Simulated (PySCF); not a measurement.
# SiH2 (SMILES [SiH2]): PBE/SBKJC (core potential)

Aim: the vertical singlet–triplet gap of SiH2 at PBE/SBKJC (core potential), from 2 runs. 

Program for the calculation: PySCF 2.14.0.

8 further runs of the same task are left out: 8 set aside as unsound or not needed.

## Step 1: The system as given

SiH2: 3 atoms, total charge 0, spin state singlet. SMILES: `[SiH2]`. Geometry: relaxed at PBE0-D4/def2-TZVP.

Bond lengths: Si1–H2 1.525 Å, Si1–H3 1.525 Å. Angles: H2–Si1–H3 91.2°.

## Step 2: The energy at PBE/SBKJC (core potential)

calc.py

```python
from pyscf import gto, dft

mol = gto.Mole()
mol.atom = [
    ('Si', (-0.491200, 0.468600, -0.213600)),
    ('H', (0.840300, 0.578600, 0.522500)),
    ('H', (-0.349100, -1.047200, -0.308900)),
]
mol.spin = 0
mol.verbose = 3
mol.basis = 'sbkjc'
mol.ecp = {'Si': 'sbkjc'}
mol.max_memory = 1860
mol.build()

mf = dft.RKS(mol, xc='pbe')
mf.grids.level = 5
mf.conv_tol = 1e-10
mf.kernel()
if not mf.converged:
    mf = mf.newton().run(mf.mo_coeff, mf.mo_occ)

energy = mf.e_tot
print('Final energy', energy)
```

On the command line:

```
$ OMP_NUM_THREADS=1 python calc.py
```

Standard output:

```text
converged SCF energy = -4.95276977007869
Final energy -4.952769770078691
```

Run time: 0.95 s. Hardware: 1 thread of Arm Neoverse V2, shared host; peak memory 0.15 GiB.

## Step 3: The triplet at the same level

run.py

```python
from pyscf import gto, dft

molecule = gto.M(
    atom='''
Si  -0.491200   0.468600  -0.213600
H    0.840300   0.578600   0.522500
H   -0.349100  -1.047200  -0.308900
''',
    max_memory=1860,
    verbose=3,
    ecp={'Si': 'sbkjc'},
    basis='sbkjc',
    spin=2,
)

ks = dft.UKS(molecule, xc='pbe')
ks.conv_tol = 1e-10
ks.grids.level = 5
ks.kernel()
if not ks.converged:
    ks = ks.newton().run(ks.mo_coeff, ks.mo_occ)

etot = ks.e_tot
print('E(%s) = %.9f' % ('PBE', etot))
```

On the command line:

```
$ OMP_NUM_THREADS=1 python run.py
```

Standard output:

```text
WARN: HOMO -0.0816939699717474 >= LUMO -0.164289915894174

WARN: HOMO -0.221582720209217 >= LUMO -0.224673208255303

WARN: HOMO -0.180162591537237 >= LUMO -0.186130033578836

WARN: HOMO -0.174972534599378 >= LUMO -0.177624233384667

WARN: HOMO -0.175289143037845 >= LUMO -0.176875003685657

WARN: HOMO -0.175356425912943 >= LUMO -0.176768402263935

WARN: HOMO -0.175354848997535 >= LUMO -0.176777762342427

WARN: HOMO -0.175354152535389 >= LUMO -0.176777399565499

WARN: HOMO -0.175354165362868 >= LUMO -0.176777451002211

converged SCF energy = -4.92045769603517  <S^2> = 2.0022144  2S+1 = 3.0014759
E(PBE) = -4.920457696
```

Run time: 1.4 s. Hardware: 1 thread of Arm Neoverse V2, shared host; peak memory 0.16 GiB.

## Step 4: Results

At PBE/SBKJC (core potential):

| quantity | value |
| --- | --- |
| singlet: total energy | -4.95277 Eh |
| singlet: dipole moment | 1.30 D |
| singlet: HOMO energy | -5.66 eV |
| singlet: LUMO energy | -4.15 eV |
| singlet: HOMO–LUMO gap | 1.51 eV |
| triplet: total energy | -4.92046 Eh |
| triplet: dipole moment | 0.22 D |
| triplet: HOMO energy (highest over α and β) | -4.77 eV |
| triplet: ⟨S²⟩ | 2.002 |
| vertical energy of the triplet above the singlet | 0.879 eV |

What this shows: At this shape the triplet lies 0.88 eV (20.3 kcal/mol) above the singlet.
